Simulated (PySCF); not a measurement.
## Two-dimensional NMR puzzle

Compound of formula C$_{5}$H$_{7}$N. Correlations simulated from computed shifts and the bond graph:

HSQC (one-bond C–H):
```tsv
δH	δC
6.68	125.8
6.40	115.6
3.63	38.1
```

COSY cross peaks (H two or three bonds apart, from the bond graph; peaks can be absent where the dihedral angle is near 90°):
```tsv
δH	δH
6.68	6.40
```

HMBC (two and three bonds, from the bond graph):
```tsv
δH	δC
6.68	125.8, 115.6, 38.1
6.40	125.8, 115.6
3.63	125.8
```

PySCF calculation with geometry: PBE0-D3(BJ)/def2-TZVP and B97-2/pcSseg-2 with gauge-including orbitals; equivalent nuclei averaged, no solvent, relativity neglected, one computed conformer.

Chemical shifts δ = σref − σ; TMS for ¹H (31.64 ppm), ¹³C (185.38 ppm), all at this level.

Exchangeable hydrogens are left out of these lists.

Q: Which molecule is this?

A: `c1n(C)ccc1`.

Numbering as in the mapped SMILES `[CH3:1][n:2]1[cH:3][cH:4][cH:5][cH:6]1`; H(Xn) means a hydrogen on atom n.

- δC 125.8 is C3/C6, an aromatic CH next to a ring nitrogen (δH 6.68).
- δC 115.6 is C4/C5, an aromatic CH (δH 6.40).
- δC 38.1 is C1, a methyl carbon bonded to N (δH 3.63).
- COSY links 6.68–6.40.

This is the structure that produced the data.

Shifts are as computed. Against solution values, carbons near 30 ppm lie about +3 ppm off and those near 130 ppm about +7 ppm. Of 1211 compounds with measured shifts, 218 miss one by over three times the rms of a fit or turn the order of signals round; such compounds aren't used in these exercises.

Run time: the B97-2/pcSseg-2 NMR shielding run behind this (13 atoms in its input) took 29 s of wall time on one thread of Arm Neoverse V2, with a peak memory of 1.3 GiB. The host was shared, so the time is rough.
